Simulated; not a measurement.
Trial structure: CH3O (intended: SMILES C[O]), every atom displaced at random, sigma 0.30 A.

```xyz
5

C      0.2642     0.1097     0.0686
O      1.1952    -0.1890    -0.8573
H     -0.5607    -0.5109     1.2703
H     -0.5127     1.5097     0.1435
H     -0.3859    -0.9195    -0.6251
```
Charge 0, spin multiplicity 2.

The numbers are results of frozen-core MP2/def2-TZVP, unrestricted as run, not measurements.

After 13 energy evaluations the energy has fallen by 140.6 kcal/mol and the intended bonds are there. Against the start: Newly counted as bonds: C1–H3 (1.58 → 1.09 Å), C1–H4 (1.60 → 1.10 Å), C1–H5 (1.40 → 1.09 Å). The end point (Cs): minimum.

Final geometry:
Distances (Å): C1–O2 1.375, C1–H3 1.094, C1–H4 1.100, C1–H5 1.094; angles (°): O2–C1–H3 112.6, O2–C1–H4 105.0, O2–C1–H5 112.6, H3–C1–H4 107.5, H3–C1–H5 111.3, H4–C1–H5 107.5.

At the end point <S²> of the reference = 0.76. Bonds are judged by distance (1.2 times the sum of covalent radii, 1.32 for bridging hydrogen, 1.5 where pieces are held stiffly; atoms across a flat four-ring of two O, N, S or halogen bridges, and doubly bridged s-block atoms, are not joined).
